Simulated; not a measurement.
# C4H4O (SMILES C#CCC=O): energies and forces away from the minimum

The task here is to estimate one member of a computed series from the others.

Program: an electronic-structure code, Gaussian basis. Level of theory: single points with forces in def2-TZVPP. These are calculated values, not measurements.

Levels: PBE-D4, r2SCAN-D4, PBE0-D4, wB97M-V, Hartree-Fock, MP2, CCSD, CCSD(T). Each coordinate is moved by a Gaussian draw of the width named (0.7 of it for atoms other than hydrogen): 0.02, 0.04, 0.12, 0.09 Å.

Cores are frozen in the correlated methods.

2 further runs of the same task are left out: 2 set aside as unsound or not needed.

## The starting structure

SMILES `C#CCC=O`, 9 atoms, charge 0, spin multiplicity 1.

Atoms are counted from 1 here; the program's logs count them from 0.

Bond lengths: C1–C2 1.140 Å, C1–H6 1.129 Å, C2–C3 1.438 Å, C3–C4 1.575 Å, C3–H7 1.102 Å, C3–H8 1.115 Å, C4–O5 1.181 Å, C4–H9 1.139 Å. Angles: C2–C1–H6 176.3°, C1–C2–C3 178.1°, C2–C3–C4 114.1°, C2–C3–H7 114.0°, C2–C3–H8 113.2°, C4–C3–H7 105.7°, C4–C3–H8 102.7°, H7–C3–H8 106.2°, C3–C4–O5 123.9°, C3–C4–H9 110.2°, O5–C4–H9 125.9°.

Coordinates:

```csv
atom,x (Å),y (Å),z (Å)
C1,-2.11980,0.02440,-0.13750
C2,-1.01840,-0.19840,0.05410
C3,0.36090,-0.52480,0.29380
C4,1.38010,0.53930,-0.26210
O5,2.33170,0.26670,-0.90580
H6,-3.19340,0.31500,-0.33420
H7,0.67480,-1.49010,-0.13600
H8,0.62000,-0.56830,1.37780
H9,1.05260,1.58980,0.03280
```

The first run:

pre/in.yaml

```yaml
crystal:
  periodic: [false, false, false]
  atoms:
    - {symbol: C, position_ang: [-2.119800, 0.024400, -0.137500]}
    - {symbol: C, position_ang: [-1.018400, -0.198400, 0.054100]}
    - {symbol: C, position_ang: [0.360900, -0.524800, 0.293800]}
    - {symbol: C, position_ang: [1.380100, 0.539300, -0.262100]}
    - {symbol: O, position_ang: [2.331700, 0.266700, -0.905800]}
    - {symbol: H, position_ang: [-3.193400, 0.315000, -0.334200]}
    - {symbol: H, position_ang: [0.674800, -1.490100, -0.136000]}
    - {symbol: H, position_ang: [0.620000, -0.568300, 1.377800]}
    - {symbol: H, position_ang: [1.052600, 1.589800, 0.032800]}
basis:
  gaussian: {orbitals: def2-SVP}
hamiltonian: {xc: pbe, dispersion: d4}
relax: {f_tol: 0.03, max_steps: 250}
```

No record of the launch command was kept for these runs.

Among the steps run: A first relaxation in a small basis; Finding the minimum; Reference energies at the minimum; Structure 1, width 0.02 Å; Structure 2, width 0.04 Å; Structure 3, width 0.12 Å; Structure 4, width 0.09 Å.

One table of the session follows, with a row left open; its other results are not shown here.

| method | RMS force component (eV/Å) | angle to CCSD(T) forces (°) | dipole (D) |
| --- | --- | --- | --- |
| PBE-D4 | 5.173 | 1.9 | 1.26 |
| r2SCAN-D4 | 4.930 | 1.8 | 1.33 |
| PBE0-D4 | 4.880 | 2.4 | 1.39 |
| wB97M-V | ? | ? | ? |
| CCSD(T) | 5.244 | reference | 1.39 |

Estimate the missing values for wB97M-V.

The run gave: RMS force component (eV/Å): 4.857; angle to CCSD(T) forces (°): 2.5; dipole (D): 1.41. In the column «RMS force component (eV/Å)» it is the lowest.

Time and hardware: 38 timed runs behind this (inputs of 9 atoms) took 1.9 s to 11 min of wall time each (median 4.9 s), on 4 threads (processor not recorded). Of these: PBE-D4/def2-TZVPP (7 runs), 1.9 to 2.8 s each; PBE0-D4/def2-TZVPP (7 runs), 2.4 to 4.1 s each; r2SCAN-D4/def2-TZVPP (7 runs), 4.1 to 5.5 s each; wB97M-V/def2-TZVPP (7 runs), 8 to 12 s each; PBE0-D4/def2-TZVP relaxation, 46 s; CCSD(T)/def2-TZVPP (7 runs), 96 s to 11 min each. Each time covers all that its run computed. The program was a development build.
